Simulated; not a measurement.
We consider antifluorite Mg2Sn, described by r²SCAN (plane waves, PAW).

Run with plane-wave cutoff 600 eV, 20×20×20 k mesh, scalar-relativistic PAW data made under PBE.

Computed at the level's own relaxed cell.

```
Mg2Sn
1.0
    0.00000     3.38066     3.38066
    3.38066     0.00000     3.38066
    3.38066     3.38066     0.00000
Mg Sn
2 1
Cartesian
  1.69033   1.69033   1.69033
  5.07099   5.07099   5.07099
  0.00000   0.00000   0.00000
```

Give the elastic tensor (Voigt notation, GPa, ions relaxed, in the Cartesian axes of the cell as printed).


```
   88.4    24.8    24.8     0.0     0.0     0.0
   24.8    88.4    24.8     0.0     0.0     0.0
   24.8    24.8    88.4     0.0     0.0     0.0
    0.0     0.0     0.0    39.9     0.0     0.0
    0.0     0.0     0.0     0.0    39.9     0.0
    0.0     0.0     0.0     0.0     0.0    39.9
```

Computed values are for the static lattice.

The program is an electronic-structure code.
